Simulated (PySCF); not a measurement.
Compound: 1,1-difluoro-2-chlorocyclopropane, C3H3ClF2.
Geometry (GFN2-xTB, Å), atoms numbered from 1 in this order:
```
atom  x, y, z in Å
F1    -1.169   -0.207    1.510
C2    -0.751   -0.264    0.238
F3    -1.700   -0.877   -0.496
C4     0.040    0.850   -0.351
C5     0.684   -0.498   -0.103
Cl6    1.865   -0.660    1.182
H7     0.302    1.660    0.312
H8    -0.160    1.141   -1.371
H9     0.903   -1.139   -0.946
```

Computed, not measured: delta-SCF UKS SCAN, pcX-2 on the ionised atom, pcseg-1 elsewhere, spin-free X2C (PySCF). Vertical ΔSCF values, vacuum level as zero.

Some binding energies are withheld.

```csv
atom(s),bonded to,level,binding energy (eV)
C2,2 F and 2 C,C 1s,295.94
C4,2 C and 2 H,C 1s,291.82
C5,"Cl, 2 C and H",C 1s,?
F1,C,F 1s,693.71
F3,C,F 1s,?
Cl6,C,Cl 1s,?
Cl6,C,Cl 2p3/2,206.56
```

**Question.** What is the Cl 1s binding energy of Cl6?

**Answer.** 2829.18 eV (alkyl chlorine).

**Question.** Fill in F 1s for F3.

**Answer.** 693.62 eV (fluorine of a CF2 group). The other listed F 1s value is that of F1; the shift against it is -0.09 eV.

**Question.** What is the C 1s binding energy of C5?

**Answer.** 292.99 eV (sp3 C–Cl carbon). The nearest listed C 1s value is that of C4; the shift against it is +1.17 eV.

The listed C 1s values span 4.12 eV, from C4 (bonded to 2 C and 2 H) to C2 (bonded to 2 F and 2 C).

**Question.** Express the binding energy of Cl 2p3/2 of Cl6 in atomic units and per mole.

**Answer.** 206.56 eV = 7.5909 Eh = 19930 kJ/mol.

For 2p shells one spin-free hole was relaxed; a mean-field spin–orbit operator and the ground-state splitting of the three 2p orbitals were then diagonalised within the shell. The shell's mean is (2 × 2p3/2 + 2p1/2)/3, and the degeneracies 2j + 1 give areas of 2:1. 2p1/2 minus 2p3/2 (ligand field included): Cl 1.66 eV. Geometry: GFN2-xTB; no solvent, vibrations or thermal averaging.

Timing: the PySCF run behind this (9 atoms in its input) took 28 s of wall time on one thread (processor not recorded).
